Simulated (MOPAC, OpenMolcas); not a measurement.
## How methods differ on C3H4F2 (SMILES C/C(F)=C\F)

The species is C3H4F2 (9 atoms), meant as a singlet with charge 0. SMILES: `C/C(F)=C\F`. The shape is that of a PBE0-D4/def2-TZVP optimisation.

| atom | x (Å) | y (Å) | z (Å) |
| --- | --- | --- | --- |
| C | -0.0836 | -0.9056 | -0.7071 |
| C | 0.4636 | 0.1938 | 0.1109 |
| F | 1.8039 | 0.3066 | 0.0672 |
| C | -0.1908 | 1.0618 | 0.8647 |
| F | -1.5259 | 1.0182 | 0.9628 |
| H | -1.1689 | -0.9341 | -0.6233 |
| H | 0.3243 | -1.8647 | -0.3768 |
| H | 0.1890 | -0.7701 | -1.7573 |
| H | 0.2769 | 1.8479 | 1.4419 |

Each level gives the HOMO–LUMO gap (eV). The values are calculated.

```tsv
level	kind	program	value (eV)	CPU time
PM6-ORG	semi-empirical	MOPAC	11.21	-
HF/6-31G* (spherical functions)	Hartree–Fock	OpenMolcas	15.02	5.5 s
SVWN5/6-31G* (spherical functions)	LDA	OpenMolcas	5.40	21 s
PBE/6-31G* (spherical functions)	GGA	OpenMolcas	5.45	29 s
M06-L/6-31G* (spherical functions)	meta-GGA	OpenMolcas	5.92	39 s
BHLYP/6-31G* (spherical functions)	global hybrid	OpenMolcas	10.25	26 s
M06-2X/6-31G* (spherical functions)	hybrid meta-GGA	OpenMolcas	10.17	36 s
B2PLYP/6-31G* (spherical functions)	double hybrid	OpenMolcas	10.53	19 s
```

The values span 5.40 to 15.02 eV. Orbital gaps aren't excitation energies, and those of double hybrids come from the SCF part alone; they tend to grow with the share of exact exchange. Times are those of the runs behind each value, whatever else they computed, on shared processors of several kinds: orders of magnitude only.

Hardware used for the timed runs behind this: one thread of Arm Neoverse V2. The hosts were shared with other jobs.
